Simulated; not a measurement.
Here is an input file for HNaS, SMILES [Na][SH]. Write the same calculation for the Python package.

```yaml
crystal:
  periodic: [false, false, false]
  atoms:
    - { symbol: Na, position_ang: [1.5626, -0.2127, 0.8236] }
    - { symbol: S, position_ang: [-0.5589, 0.7158, -0.2253] }
    - { symbol: H, position_ang: [-1.0146, -0.5679, -0.6115] }
basis:
  gaussian:
    orbitals: "6-31G*"
correlation:
  active_space:
    window:
      electrons: 6
      orbitals: 7
```

Script `cas_hnas.py`:
```python
"""Static correlation in HNaS: natural occupations of an active space."""

import logging
import sys

import dft as az

logging.basicConfig(stream=sys.stdout, format="%(levelname)s:%(name)s:%(message)s")
logger = logging.getLogger("calc")
logger.setLevel(logging.INFO)

system = (
    az.Crystal.molecule()
    .atom("Na", [1.5626, -0.2127, 0.8236])
    .atom("S", [-0.5589, 0.7158, -0.2253])
    .atom("H", [-1.0146, -0.5679, -0.6115])
)

base = system.calculation()
base = base.basis(gaussian="6-31G*").correlation(active_electrons=6, active_orbitals=7)
for method in [None]:
    summary = (base if method is None else base.correlation(method)).run().report
    space = summary["configurations"]
    state = space["states"][0]
    print(method or "casscf", f"total {summary['free_energy_ev'] / 27.211386246:.6f} Ha, active-space state {state['energy']['hartree']:.6f} Ha, mean field {summary['reference_energy_ev'] / 27.211386246:.6f} Ha")
    print("  determinants", state["n_determinants"], " natural occupations", [round(n, 3) for n in space["natural_occupations"]])
print("effectively unpaired electrons, sum of min(n, 2 - n):", round(sum(min(n, 2 - n) for n in space["natural_occupations"]), 3))
```

```console
$ python cas_hnas.py
casscf total -560.021355 Ha, active-space state -560.021355 Ha, mean field -559.964831 Ha
  determinants 1225  natural occupations [1.983, 1.976, 1.967, 0.034, 0.016, 0.014, 0.01]
effectively unpaired electrons, sum of min(n, 2 - n): 0.149
```

Caveats:
- Total energies depend on the basis set; only differences at equal settings carry meaning.
- The geometry is a force-field or estimated start, not a minimum of this method, and the basis set is short of its limit. The active space starts as a window about the frontier orbitals and is then optimised, not chosen by chemistry.
- It ran for 3.3 s on 1 thread of Arm Neoverse V2 (shared host), peak memory 0.15 GiB.

(Lines on the test bed's own set-up are left out of the output.)
